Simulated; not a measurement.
The cluster C5, relaxed as a triplet with UKS PBE-D4/def2-SVP, starting from the PBE-D4/def2-SVP geometry of the neutral singlet. Force threshold 0.02 eV/Å.

At PBE-D4/def2-SVP a singlet of charge 0 lies 1.81 eV below the triplet, each at its own geometry. The structure comes from a short search, and lower isomers may exist.

Start:

```csv
atom,x (Å),y (Å),z (Å)
C1,0.000,0.000,0.001
C2,1.499,2.074,0.483
C3,-1.500,-2.073,-0.484
C4,-0.746,-1.035,-0.241
C5,0.747,1.034,0.241
```

Q: Estimate the energy that the relaxation releases and the steps that it takes.

A: 0.05 eV, in 23 steps; 1.8 min on 4 threads of Arm Neoverse V2 on a shared host. The force fell under the threshold at step 3, but the optimiser went on and released 0.007 eV more. No frequencies were taken in this run, so the end may be a saddle point.

Q: Does the start keep its bonding?

A: By distances, no bond broke or formed. The bond that changes most is C3–C4, from 1.31 to 1.29 Å (atoms count from 1).

Q: Predict the relaxed structure.

A: 
```xyz
5

C    -0.046    0.030    0.011
C     1.473    2.078    0.486
C    -1.513   -2.051   -0.477
C    -0.709   -1.069   -0.253
C     0.795    1.011    0.232
```
Bond lengths: 4 × C–C 1.29 to 1.31 Å.
